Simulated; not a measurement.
Coupled-cluster run, C₂H₄FNO, SMILES `O/C=N/CF`.

```yaml
crystal:
  periodic: [false, false, false]
  atoms:
    - {symbol: O, position_ang: [-1.988649, 0.026030, 1.052273]}
    - {symbol: C, position_ang: [-0.702588, -0.101351, 0.713032]}
    - {symbol: N, position_ang: [-0.284359, 0.185743, -0.436152]}
    - {symbol: C, position_ang: [1.079004, 0.042107, -0.767926]}
    - {symbol: F, position_ang: [1.873296, -0.430974, 0.269837]}
    - {symbol: H, position_ang: [-2.457344, 0.357828, 0.273709]}
    - {symbol: H, position_ang: [-0.100553, -0.472785, 1.540115]}
    - {symbol: H, position_ang: [1.181868, -0.665607, -1.596427]}
    - {symbol: H, position_ang: [1.487923, 1.012708, -1.065559]}
basis:
  gaussian: {orbitals: def2-SVP}
correlation: {method: ccsd_t}
```

```sh
$ dft run in.yaml --threads 2 --pin off --events-out ev --progress --plain --max-ram 4352MiB
```

The program prints (abridged):

```
Functional definition: HF
901 factors; integrals over basis functions are off by at most 1.3e-3 eV
mean field evaluation 1: about -8338.9745 eV, gradient 3.6e1 eV
mean field evaluation 2: about -8339.1238 eV, gradient 3.6e1 eV
mean field evaluation 4: about -8341.9437 eV, gradient 3.4e0 eV
mean field evaluation 8: about -8341.9888 eV, gradient 2.5e-1 eV
mean field -8341.98934639 eV, -306.5624540762 hartree, gradient 1.2e-6 eV, S^2 0.000000; 0 other end points of the search recorded, 0 dependent functions left out
5 core orbitals not correlated: weight in the atoms' cores, before any rotation towards them, 1.000 or more for the frozen orbitals, at most 0.000 for the correlated occupied ones
reference -8341.98934639 eV, -306.5624540762 hartree; 15, 15 occupied and 70, 70 virtual orbitals, 901 factors
second order -21.62782846 eV of doubles, -0.00000000 eV of singles
cycle   1  -21.81437973 eV  change   -1.9e-1 eV  update   1.1e-1
cycle   2  -22.34368415 eV  change   -5.3e-1 eV  update   3.1e-2
cycle   3  -22.48607051 eV  change   -1.4e-1 eV  update   1.6e-2
cycle   4  -22.47861550 eV  change    7.5e-3 eV  update   3.8e-3
cycle   5  -22.47634666 eV  change    2.3e-3 eV  update   1.5e-3
cycle   6  -22.47687345 eV  change   -5.3e-4 eV  update   4.4e-4
cycle   7  -22.47655926 eV  change    3.1e-4 eV  update   1.4e-4
cycle   8  -22.47645458 eV  change    1.0e-4 eV  update   4.6e-5
cycle   9  -22.47645694 eV  change   -2.4e-6 eV  update   2.0e-5
perturbative correction -0.62442358 eV, -0.0229471434 hartree
Total energy: -8365.09022691 eV, -307.4113957771 hartree
```

Run time 5.5 s (2 threads of an Arm Neoverse V1 on a shared host); peak host memory 0.35 GiB.

MP2 recovers 93.6 % of the CCSD(T) correlation energy and the triples give 2.7 %; T1 = 0.0133.
